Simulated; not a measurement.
Reactions of C3H3FS, SMILES `FCC1=CS1`.

Calculated with an electronic-structure code (gas phase, PBE0-D4/def2-TZVP geometries, no zero-point term in ΔE). CBS: MP2 limit from def2 TZ/QZ plus the TZ coupled-cluster correction, frozen cores. This one scheme is used for every species, atoms too. DFT in def2-TZVPP. B3LYP here is the variant with VWN-RPA as its local correlation; programs differ in this. Open shells (•) are unrestricted, without spin–orbit coupling. Spin–orbit coupling would lower the free atoms: a little for C, F, S. Each species was taken in one conformer, which may not be the lowest.

```csv
reaction,B3LYP-D4 (kJ/mol),B2PLYP (kJ/mol)
`FCC1=CS1` + NH₃ → `NC1=CS1` + fluoromethane,5,8
`FCC1=CS1` + H₂ → `CC1=CS1` + H–F,-116,-121
`FCC1=CS1` → 3 C• + F• + 3 H• + S•,3133,3106
`FCC1=CS1` + H₂O → `OC1=CS1` + fluoromethane,43,45
`FCC1=CS1` + CH₄ → `CCC1=CS1` + H–F,-45,-48
`FCC1=CS1` → `FC1C=C1S`,-44,-41
```

(1) Give the CCSD(T)/CBS values in the same order. (Best estimate.)

Largest T1 diagnostic: 0.013, for `OC1=CS1`.

Results:

(1) The calculation gave: 17, -129, 3134, 57, -63, -36 kJ/mol.

Wall-clock times of runs on species here (2 to 11 atoms): PBE0-D4/def2-TZVPP single point (12 runs), 0.05 to 3.5 s each; CCSD(T)/def2-TZVPP single point (12 runs), 0.1 s to 1.9 min each. They ran on 2 to 4 threads of various AMD EPYC and Arm Neoverse processors (where recorded). Some hosts were shared with other jobs. The program was a development build.
